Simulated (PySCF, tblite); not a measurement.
# C2H4O: diradical character, part 3 of 4

tblite 0.8.0 and PySCF 2.14.0. Atoms count from 0. Earlier steps stand in the parts before.

### Step 13. Diradical character: CASSCF and SC-NEVPT2/def2-TZVP (2,2), geometry of multiplicity 1

The job: settings as JSON, then the geometry in Å.

```
{"job": {"kind": "cas", "basis": "def2-TZVP", "active": "magnetic"}, "charge": 0, "high_spin_multiplicity": 3}
C     -0.469201     0.356029    -0.588924
C      0.789268    -0.126014     0.041366
O     -1.458093     0.097967     0.229081
H      1.218170    -0.883403    -0.638106
H      1.518196     0.701269     0.030230
H      0.683687    -0.542991     1.059492
H     -2.275261     0.406852    -0.187394
```

With the program's defaults for keys left out, this is: CASSCF and SC-NEVPT2/def2-TZVP spin states, gas phase.

Output:

```text
start orbitals: natural orbitals of the high-spin HF determinant (converged)
active space: 2 electrons in 2 orbitals, 11 closed; orbitals optimised for multiplicities 3 1
macro   0  E = -152.8781971158  dE =  0.000e+00  |g| = 2.136e-01
macro   1  E = -152.8826575016  dE = -4.460e-03  |g| = 6.113e-02
macro   2  E = -152.8831605678  dE = -5.031e-04  |g| = 3.588e-02
macro   3  E = -152.8832251267  dE = -6.456e-05  |g| = 9.030e-03
macro   4  E = -152.8832320071  dE = -6.880e-06  |g| = 2.521e-03
macro   5  E = -152.8832328653  dE = -8.583e-07  |g| = 8.770e-04
macro   6  E = -152.8832329579  dE = -9.256e-08  |g| = 2.836e-04
CASSCF converged, mean energy = -152.8832329579
2S+1 = 3  root 0  E(CAS) = -152.85697293  E(NEVPT2) = -153.37773254  occupations 1.000 1.000
2S+1 = 1  root 0  E(CAS) = -152.90949299  E(NEVPT2) = -153.44294618  occupations 1.940 0.060
2S+1 = 1  root 1  E(CAS) = -152.74211467  E(NEVPT2) = -153.31329625  occupations 1.004 0.996
2S+1 = 1  root 2  E(CAS) = -152.57323437  E(NEVPT2) = -153.15262560  occupations 1.940 0.060
D(spin-spin) = 0.6730 cm-1, E/D = 0.236
D(spin-orbit) = -0.0129 cm-1, D(total) = 0.6604 cm-1, E/D = 0.240
```

Wall time 4.1 s (1 thread of Arm Neoverse N1, shared host); peak memory 0.42 GiB.

From this job:

```csv
quantity,value
low less high spin (NEVPT2),-40.9 kcal/mol
diradical index y0,0.06
zero-field D,0.660 cm⁻¹
```

### Step 14. Diradical character: CASSCF and SC-NEVPT2/def2-TZVP (2,2), geometry of multiplicity 1

The job, as its differences from that of step 13:

```diff
@@ -1,2 +1,2 @@
-{"job": {"kind": "cas", "basis": "def2-TZVP", "active": "magnetic"}, "charge": 0, "high_spin_multiplicity": 3}
+{"job": {"kind": "cas", "basis": "def2-TZVP", "active": "natural", "max": 6, "thr": 0.006, "orbitals": "high"}, "charge": 0, "high_spin_multiplicity": 3}
 C     -0.469201     0.356029    -0.588924
```

With the program's defaults for keys left out, this is: CASSCF and SC-NEVPT2/def2-TZVP spin states, gas phase.

Output:

```text
start orbitals: natural orbitals of the high-spin HF determinant (converged)
active space: 2 electrons in 2 orbitals, 11 closed; orbitals optimised for multiplicities 3
macro   0  E = -152.8609005311  dE =  0.000e+00  |g| = 2.082e-02
macro   1  E = -152.8610121160  dE = -1.116e-04  |g| = 9.291e-03
macro   2  E = -152.8610334720  dE = -2.136e-05  |g| = 3.939e-03
macro   3  E = -152.8610351884  dE = -1.716e-06  |g| = 1.771e-03
macro   4  E = -152.8610355314  dE = -3.430e-07  |g| = 5.186e-04
macro   5  E = -152.8610355681  dE = -3.672e-08  |g| = 1.921e-04
CASSCF converged, mean energy = -152.8610355681
2S+1 = 3  root 0  E(CAS) = -152.86103557  E(NEVPT2) = -153.37709906  occupations 1.000 1.000
2S+1 = 1  root 0  E(CAS) = -152.89469183  E(NEVPT2) = -153.43638882  occupations 1.937 0.063
2S+1 = 1  root 1  E(CAS) = -152.75143664  E(NEVPT2) = -153.31144853  occupations 1.004 0.996
2S+1 = 1  root 2  E(CAS) = -152.58212779  E(NEVPT2) = -153.15363976  occupations 1.937 0.063
D(spin-spin) = 0.7251 cm-1, E/D = 0.202
D(spin-orbit) = -0.0154 cm-1, D(total) = 0.7101 cm-1, E/D = 0.206
```

Wall time 2.4 s (1 thread of Arm Neoverse N1, shared host); peak memory 0.42 GiB.

J and the spin gap of this run are not to be taken as properties: the orbitals were optimised for multiplicity 3 alone, so the other state lies too high.

### Step 15. Diradical character: HF/def2-TZVP, geometry of multiplicity 1

The job: settings as JSON, then the geometry in Å.

```
{"job": {"kind": "bs", "xc": "HF", "basis": "def2-TZVP", "rks": true, "grid": 1}, "charge": 0, "high_spin_multiplicity": 3}
C     -0.469201     0.356029    -0.588924
C      0.789268    -0.126014     0.041366
O     -1.458093     0.097967     0.229081
H      1.218170    -0.883403    -0.638106
H      1.518196     0.701269     0.030230
H      0.683687    -0.542991     1.059492
H     -2.275261     0.406852    -0.187394
```

With the program's defaults for keys left out, this is: HF/def2-TZVP high-spin, broken-symmetry and restricted single points, gas phase.

Output:

```text
high-spin state, multiplicity 3
final grid: 55112 points
cycle   1  E = -152.7778719478  dE =  4.095e-01  |g| = 3.392e-01  |ddm| = 1.585e+00
cycle   2  E = -152.8439740480  dE = -6.610e-02  |g| = 1.682e-01  |ddm| = 5.084e-01
cycle   3  E = -152.8590125808  dE = -1.504e-02  |g| = 6.739e-02  |ddm| = 1.286e-01
cycle   4  E = -152.8642990094  dE = -5.286e-03  |g| = 2.565e-02  |ddm| = 1.208e-01
cycle   5  E = -152.8655153124  dE = -1.216e-03  |g| = 1.312e-02  |ddm| = 5.751e-02
cycle   6  E = -152.8658839038  dE = -3.686e-04  |g| = 5.338e-03  |ddm| = 3.235e-02
cycle   7  E = -152.8659410841  dE = -5.718e-05  |g| = 2.017e-03  |ddm| = 1.264e-02
cycle   8  E = -152.8659484931  dE = -7.409e-06  |g| = 6.930e-04  |ddm| = 4.662e-03
cycle   9  E = -152.8659493105  dE = -8.173e-07  |g| = 2.910e-04  |ddm| = 1.426e-03
cycle  10  E = -152.8659494480  dE = -1.375e-07  |g| = 1.474e-04  |ddm| = 5.123e-04
cycle  11  E = -152.8659494908  dE = -4.278e-08  |g| = 6.024e-05  |ddm| = 3.084e-04
cycle  12  E = -152.8659494988  dE = -7.969e-09  |g| = 2.330e-05  |ddm| = 1.506e-04
converged SCF energy = -152.8659494988

broken-symmetry state, M_S = 0, start: spins of the second site flipped
final grid: 25432 points
cycle   1  E = -152.8687360691  dE = -4.178e-02  |g| = 8.160e-02  |ddm| = 2.942e-01
cycle   2  E = -152.8840187808  dE = -1.528e-02  |g| = 5.339e-02  |ddm| = 1.528e-01
cycle   3  E = -152.8952782221  dE = -1.126e-02  |g| = 3.389e-02  |ddm| = 1.665e-01
cycle   4  E = -152.8990743139  dE = -3.796e-03  |g| = 2.221e-02  |ddm| = 8.772e-02
cycle   5  E = -152.9021402727  dE = -3.066e-03  |g| = 9.503e-03  |ddm| = 1.288e-01
cycle   6  E = -152.9027560461  dE = -6.158e-04  |g| = 5.153e-03  |ddm| = 6.040e-02
cycle   7  E = -152.9029917877  dE = -2.357e-04  |g| = 2.542e-03  |ddm| = 4.921e-02
cycle   8  E = -152.9030478489  dE = -5.606e-05  |g| = 1.018e-03  |ddm| = 3.117e-02
cycle   9  E = -152.9030540059  dE = -6.157e-06  |g| = 4.088e-04  |ddm| = 1.011e-02
cycle  10  E = -152.9030547812  dE = -7.753e-07  |g| = 1.373e-04  |ddm| = 4.492e-03
cycle  11  E = -152.9030548159  dE = -3.466e-08  |g| = 6.604e-05  |ddm| = 5.167e-04
cycle  12  E = -152.9030548352  dE = -1.932e-08  |g| = 3.170e-05  |ddm| = 5.134e-04
cycle  13  E = -152.9030548397  dE = -4.441e-09  |g| = 1.299e-05  |ddm| = 3.324e-04
converged SCF energy = -152.9030548397

<S^2> high spin = 2.0119, broken symmetry = 0.1704
E(HS) - E(BS) = 8143.68 cm-1
J_noodleman = -8143.68 cm-1
J_unprojected = -4071.84 cm-1
J_yamaguchi = -4422.35 cm-1

restricted closed-shell singlet
final grid: 25432 points
cycle   1  E = -152.9008102323  dE = -1.485e-02  |g| = 5.807e-02  |ddm| = 4.129e-01
cycle   2  E = -152.9020593003  dE = -1.249e-03  |g| = 3.257e-02  |ddm| = 9.703e-02
cycle   3  E = -152.9023166990  dE = -2.574e-04  |g| = 1.106e-02  |ddm| = 3.063e-02
cycle   4  E = -152.9024063416  dE = -8.964e-05  |g| = 3.511e-03  |ddm| = 2.691e-02
cycle   5  E = -152.9024140241  dE = -7.683e-06  |g| = 1.097e-03  |ddm| = 6.503e-03
cycle   6  E = -152.9024149336  dE = -9.095e-07  |g| = 3.314e-04  |ddm| = 2.622e-03
cycle   7  E = -152.9024150126  dE = -7.897e-08  |g| = 8.701e-05  |ddm| = 9.662e-04
cycle   8  E = -152.9024150186  dE = -6.040e-09  |g| = 1.719e-05  |ddm| = 2.981e-04
converged SCF energy = -152.9024150186
```

Run time: 2.5 s. Hardware: 1 thread of Arm Neoverse N1, shared host; peak memory 0.42 GiB.

J and the spin gap of this run are not to be taken as properties: the broken-symmetry state has ⟨S²⟩ 0.17 where antiparallel sites give about 1.0, so the electrons meant to stay apart are largely paired.

Key values:

```csv
quantity,value
closed shell less high spin,-22.9 kcal/mol
```

### Step 16. Diradical character: wB97X/def2-TZVP, geometry of multiplicity 1

The job, as its differences from that of step 15:

```diff
@@ -1,2 +1,2 @@
-{"job": {"kind": "bs", "xc": "HF", "basis": "def2-TZVP", "rks": true, "grid": 1}, "charge": 0, "high_spin_multiplicity": 3}
+{"job": {"kind": "bs", "xc": "wB97X", "basis": "def2-TZVP", "rks": true, "grid": 1}, "charge": 0, "high_spin_multiplicity": 3}
 C     -0.469201     0.356029    -0.588924
```

Level: wB97X/def2-TZVP high-spin, broken-symmetry and restricted single points, gas phase.

Output:

```text
high-spin state, multiplicity 3
final grid: 25432 points
cycle   1  E = -153.7017962565  dE = -1.671e-02  |g| = 4.273e-02  |ddm| = 1.701e-01
cycle   2  E = -153.7028520365  dE = -1.056e-03  |g| = 2.376e-02  |ddm| = 6.169e-02
cycle   3  E = -153.7031546538  dE = -3.026e-04  |g| = 1.104e-02  |ddm| = 1.803e-02
cycle   4  E = -153.7032405944  dE = -8.594e-05  |g| = 4.490e-03  |ddm| = 1.386e-02
cycle   5  E = -153.7032593488  dE = -1.875e-05  |g| = 1.510e-03  |ddm| = 6.883e-03
cycle   6  E = -153.7032629142  dE = -3.565e-06  |g| = 5.000e-04  |ddm| = 3.808e-03
cycle   7  E = -153.7032632151  dE = -3.010e-07  |g| = 1.780e-04  |ddm| = 8.622e-04
cycle   8  E = -153.7032632578  dE = -4.273e-08  |g| = 5.771e-05  |ddm| = 3.353e-04
cycle   9  E = -153.7032632632  dE = -5.387e-09  |g| = 1.809e-05  |ddm| = 1.191e-04
converged SCF energy = -153.7032632632

broken-symmetry state, M_S = 0, start: spins of the second site flipped
final grid: 25432 points
cycle   1  E = -153.7260252234  dE = -4.541e-02  |g| = 7.630e-02  |ddm| = 3.258e-01
cycle   2  E = -153.7445624278  dE = -1.854e-02  |g| = 5.280e-02  |ddm| = 2.025e-01
cycle   3  E = -153.7539203412  dE = -9.358e-03  |g| = 4.737e-02  |ddm| = 1.493e-01
cycle   4  E = -153.7625756096  dE = -8.655e-03  |g| = 2.240e-02  |ddm| = 1.950e-01
cycle   5  E = -153.7662664264  dE = -3.691e-03  |g| = 1.324e-02  |ddm| = 1.406e-01
cycle   6  E = -153.7681014244  dE = -1.835e-03  |g| = 8.051e-03  |ddm| = 1.273e-01
cycle   7  E = -153.7686381605  dE = -5.367e-04  |g| = 4.715e-03  |ddm| = 6.625e-02
cycle   8  E = -153.7688935166  dE = -2.554e-04  |g| = 2.156e-03  |ddm| = 6.112e-02
cycle   9  E = -153.7689405228  dE = -4.701e-05  |g| = 6.843e-04  |ddm| = 3.516e-02
cycle  10  E = -153.7689414202  dE = -8.974e-07  |g| = 2.347e-04  |ddm| = 2.414e-03
cycle  11  E = -153.7689416795  dE = -2.593e-07  |g| = 1.054e-04  |ddm| = 1.991e-03
cycle  12  E = -153.7689417285  dE = -4.899e-08  |g| = 3.873e-05  |ddm| = 1.082e-03
cycle  13  E = -153.7689417352  dE = -6.725e-09  |g| = 1.635e-05  |ddm| = 2.464e-04
converged SCF energy = -153.7689417352

<S^2> high spin = 2.0065, broken symmetry = 0.0000
E(HS) - E(BS) = 14414.76 cm-1
J_noodleman = -14414.76 cm-1
J_unprojected = -7207.38 cm-1
J_yamaguchi = -7184.15 cm-1

restricted closed-shell singlet
final grid: 25432 points
cycle   1  E = -153.7673714191  dE = -1.041e-02  |g| = 8.069e-02  |ddm| = 4.428e-01
cycle   2  E = -153.7675875066  dE = -2.161e-04  |g| = 9.044e-02  |ddm| = 1.286e-01
cycle   3  E = -153.7688950631  dE = -1.308e-03  |g| = 7.633e-03  |ddm| = 4.654e-02
cycle   4  E = -153.7689347752  dE = -3.971e-05  |g| = 3.164e-03  |ddm| = 3.246e-02
cycle   5  E = -153.7689412024  dE = -6.427e-06  |g| = 9.534e-04  |ddm| = 1.352e-02
cycle   6  E = -153.7689416710  dE = -4.686e-07  |g| = 2.730e-04  |ddm| = 2.744e-03
cycle   7  E = -153.7689417292  dE = -5.816e-08  |g| = 6.763e-05  |ddm| = 1.044e-03
cycle   8  E = -153.7689417357  dE = -6.544e-09  |g| = 1.654e-05  |ddm| = 4.944e-04
converged SCF energy = -153.7689417357
```

Wall time 11 s (1 thread of Arm Neoverse N1, shared host); peak memory 0.42 GiB.

The broken-symmetry state collapsed to a closed shell, so its J has no meaning.

Key values:

```csv
quantity,value
closed shell less high spin,-41.2 kcal/mol
```

### Step 17. Diradical character: BHandHLYP/def2-TZVP, geometry of multiplicity 1

The job, as its differences from that of step 16:

```diff
@@ -1,2 +1,2 @@
-{"job": {"kind": "bs", "xc": "wB97X", "basis": "def2-TZVP", "rks": true, "grid": 1}, "charge": 0, "high_spin_multiplicity": 3}
+{"job": {"kind": "bs", "xc": "BHandHLYP", "basis": "def2-TZVP", "rks": true, "grid": 1}, "charge": 0, "high_spin_multiplicity": 3}
 C     -0.469201     0.356029    -0.588924
```

Level: BHandHLYP/def2-TZVP high-spin, broken-symmetry and restricted single points, gas phase.

Output:

```text
high-spin state, multiplicity 3
final grid: 25432 points
cycle   1  E = -153.6591377630  dE = -1.009e-02  |g| = 3.587e-02  |ddm| = 1.471e-01
cycle   2  E = -153.6597975013  dE = -6.597e-04  |g| = 2.340e-02  |ddm| = 6.438e-02
cycle   3  E = -153.6601017192  dE = -3.042e-04  |g| = 6.140e-03  |ddm| = 1.808e-02
cycle   4  E = -153.6601470537  dE = -4.533e-05  |g| = 3.193e-03  |ddm| = 1.093e-02
cycle   5  E = -153.6601548570  dE = -7.803e-06  |g| = 1.310e-03  |ddm| = 4.286e-03
cycle   6  E = -153.6601563047  dE = -1.448e-06  |g| = 4.701e-04  |ddm| = 2.259e-03
cycle   7  E = -153.6601564509  dE = -1.462e-07  |g| = 1.499e-04  |ddm| = 5.205e-04
cycle   8  E = -153.6601564694  dE = -1.850e-08  |g| = 4.774e-05  |ddm| = 1.771e-04
cycle   9  E = -153.6601564720  dE = -2.579e-09  |g| = 1.434e-05  |ddm| = 7.815e-05
converged SCF energy = -153.6601564720

broken-symmetry state, M_S = 0, start: spins of the second site flipped
final grid: 25432 points
cycle   1  E = -153.6917030426  dE = -5.314e-02  |g| = 7.204e-02  |ddm| = 4.214e-01
cycle   2  E = -153.7065245778  dE = -1.482e-02  |g| = 4.512e-02  |ddm| = 1.980e-01
cycle   3  E = -153.7122146030  dE = -5.690e-03  |g| = 4.139e-02  |ddm| = 1.184e-01
cycle   4  E = -153.7170060690  dE = -4.791e-03  |g| = 1.920e-02  |ddm| = 1.297e-01
cycle   5  E = -153.7198272088  dE = -2.821e-03  |g| = 1.201e-02  |ddm| = 1.365e-01
cycle   6  E = -153.7210159060  dE = -1.189e-03  |g| = 6.332e-03  |ddm| = 1.080e-01
cycle   7  E = -153.7214823123  dE = -4.664e-04  |g| = 3.698e-03  |ddm| = 7.502e-02
cycle   8  E = -153.7217180674  dE = -2.358e-04  |g| = 1.833e-03  |ddm| = 7.375e-02
cycle   9  E = -153.7217774636  dE = -5.940e-05  |g| = 6.181e-04  |ddm| = 5.108e-02
cycle  10  E = -153.7217798991  dE = -2.435e-06  |g| = 2.154e-04  |ddm| = 9.709e-03
cycle  11  E = -153.7217800439  dE = -1.448e-07  |g| = 6.664e-05  |ddm| = 1.619e-03
cycle  12  E = -153.7217800431  dE =  7.979e-10  |g| = 5.583e-05  |ddm| = 1.168e-04
converged SCF energy = -153.7217800431

<S^2> high spin = 2.0065, broken symmetry = 0.0000
E(HS) - E(BS) = 13524.81 cm-1
J_noodleman = -13524.81 cm-1
J_unprojected = -6762.41 cm-1
J_yamaguchi = -6740.68 cm-1

restricted closed-shell singlet
final grid: 25432 points
cycle   1  E = -153.7202681074  dE = -1.008e-02  |g| = 8.435e-02  |ddm| = 5.504e-01
cycle   2  E = -153.7200337541  dE =  2.344e-04  |g| = 1.008e-01  |ddm| = 1.102e-01
cycle   3  E = -153.7217611818  dE = -1.727e-03  |g| = 7.856e-03  |ddm| = 5.613e-02
cycle   4  E = -153.7217774524  dE = -1.627e-05  |g| = 2.751e-03  |ddm| = 1.373e-02
cycle   5  E = -153.7217797530  dE = -2.301e-06  |g| = 9.817e-04  |ddm| = 3.438e-03
cycle   6  E = -153.7217800726  dE = -3.196e-07  |g| = 1.878e-04  |ddm| = 1.373e-03
cycle   7  E = -153.7217800894  dE = -1.682e-08  |g| = 3.377e-05  |ddm| = 4.005e-04
cycle   8  E = -153.7217800901  dE = -7.411e-10  |g| = 1.189e-05  |ddm| = 1.342e-04
converged SCF energy = -153.7217800901
```

Wall time 8.7 s (1 thread of Arm Neoverse N1, shared host); peak memory 0.42 GiB.

The broken-symmetry state collapsed to a closed shell, so its J has no meaning.

In short:

```csv
quantity,value
closed shell less high spin,-38.7 kcal/mol
```

### Step 18. Diradical character: HF/def2-SVPD, grid 3, geometry of multiplicity 1

The job, as its differences from that of step 17:

```diff
@@ -1,2 +1,2 @@
-{"job": {"kind": "bs", "xc": "BHandHLYP", "basis": "def2-TZVP", "rks": true, "grid": 1}, "charge": 0, "high_spin_multiplicity": 3}
+{"job": {"kind": "bs", "xc": "HF", "basis": "def2-SVPD", "rks": true, "grid": 3, "x2c": false}, "charge": 0, "high_spin_multiplicity": 3}
 C     -0.469201     0.356029    -0.588924
```

With the program's defaults for keys left out, this is: HF/def2-SVPD high-spin, broken-symmetry and restricted single points, gas phase.

Output:

```text
high-spin state, multiplicity 3
final grid: 81552 points
cycle   1  E = -152.6098675445  dE =  3.863e-01  |g| = 3.279e-01  |ddm| = 2.052e+00
cycle   2  E = -152.6775961049  dE = -6.773e-02  |g| = 1.527e-01  |ddm| = 6.062e-01
cycle   3  E = -152.6919558968  dE = -1.436e-02  |g| = 6.622e-02  |ddm| = 1.950e-01
cycle   4  E = -152.6970595716  dE = -5.104e-03  |g| = 2.510e-02  |ddm| = 1.632e-01
cycle   5  E = -152.6982150953  dE = -1.156e-03  |g| = 1.278e-02  |ddm| = 7.592e-02
cycle   6  E = -152.6985622332  dE = -3.471e-04  |g| = 4.969e-03  |ddm| = 4.371e-02
cycle   7  E = -152.6986113516  dE = -4.912e-05  |g| = 1.838e-03  |ddm| = 1.658e-02
cycle   8  E = -152.6986175473  dE = -6.196e-06  |g| = 6.347e-04  |ddm| = 6.643e-03
cycle   9  E = -152.6986182238  dE = -6.765e-07  |g| = 2.846e-04  |ddm| = 1.948e-03
cycle  10  E = -152.6986183602  dE = -1.364e-07  |g| = 1.396e-04  |ddm| = 8.021e-04
cycle  11  E = -152.6986184007  dE = -4.055e-08  |g| = 5.203e-05  |ddm| = 4.996e-04
cycle  12  E = -152.6986184067  dE = -6.018e-09  |g| = 1.794e-05  |ddm| = 2.008e-04
converged SCF energy = -152.6986184067

broken-symmetry state, M_S = 0, start: spins of the second site flipped
final grid: 81552 points
cycle   1  E = -152.6995196716  dE = -4.017e-02  |g| = 7.899e-02  |ddm| = 4.167e-01
cycle   2  E = -152.7145103224  dE = -1.499e-02  |g| = 5.232e-02  |ddm| = 2.186e-01
cycle   3  E = -152.7258901552  dE = -1.138e-02  |g| = 3.276e-02  |ddm| = 2.405e-01
cycle   4  E = -152.7297545813  dE = -3.864e-03  |g| = 2.061e-02  |ddm| = 1.339e-01
cycle   5  E = -152.7324899351  dE = -2.735e-03  |g| = 8.679e-03  |ddm| = 1.843e-01
cycle   6  E = -152.7330176550  dE = -5.277e-04  |g| = 4.645e-03  |ddm| = 8.679e-02
cycle   7  E = -152.7332094463  dE = -1.918e-04  |g| = 2.220e-03  |ddm| = 6.817e-02
cycle   8  E = -152.7332505703  dE = -4.112e-05  |g| = 8.320e-04  |ddm| = 4.017e-02
cycle   9  E = -152.7332540759  dE = -3.506e-06  |g| = 2.933e-04  |ddm| = 1.068e-02
cycle  10  E = -152.7332543412  dE = -2.653e-07  |g| = 1.004e-04  |ddm| = 3.562e-03
cycle  11  E = -152.7332543647  dE = -2.348e-08  |g| = 4.511e-05  |ddm| = 4.326e-04
cycle  12  E = -152.7332543765  dE = -1.180e-08  |g| = 1.934e-05  |ddm| = 6.055e-04
cycle  13  E = -152.7332543783  dE = -1.847e-09  |g| = 6.626e-06  |ddm| = 3.411e-04
converged SCF energy = -152.7332543783

<S^2> high spin = 2.0119, broken symmetry = 0.1808
E(HS) - E(BS) = 7601.72 cm-1
J_noodleman = -7601.72 cm-1
J_unprojected = -3800.86 cm-1
J_yamaguchi = -4151.36 cm-1

restricted closed-shell singlet
final grid: 81552 points
cycle   1  E = -152.7308692732  dE = -1.425e-02  |g| = 5.538e-02  |ddm| = 8.078e-01
cycle   2  E = -152.7321613840  dE = -1.292e-03  |g| = 3.116e-02  |ddm| = 2.245e-01
cycle   3  E = -152.7324286407  dE = -2.673e-04  |g| = 1.073e-02  |ddm| = 7.665e-02
cycle   4  E = -152.7325255411  dE = -9.690e-05  |g| = 3.337e-03  |ddm| = 7.849e-02
cycle   5  E = -152.7325326590  dE = -7.118e-06  |g| = 1.027e-03  |ddm| = 1.526e-02
cycle   6  E = -152.7325335104  dE = -8.515e-07  |g| = 2.940e-04  |ddm| = 3.001e-03
cycle   7  E = -152.7325335782  dE = -6.782e-08  |g| = 7.485e-05  |ddm| = 1.189e-03
cycle   8  E = -152.7325335831  dE = -4.831e-09  |g| = 1.596e-05  |ddm| = 4.762e-04
converged SCF energy = -152.7325335831
```

It took 2.7 s on 1 thread of Arm Neoverse N1, shared host; peak memory 0.42 GiB.

J and the spin gap of this run are not to be taken as properties: the broken-symmetry state has ⟨S²⟩ 0.18 where antiparallel sites give about 1.0, so the electrons meant to stay apart are largely paired.

Key values:

```csv
quantity,value
closed shell less high spin,-21.3 kcal/mol
```

[end of part 3 of 4]
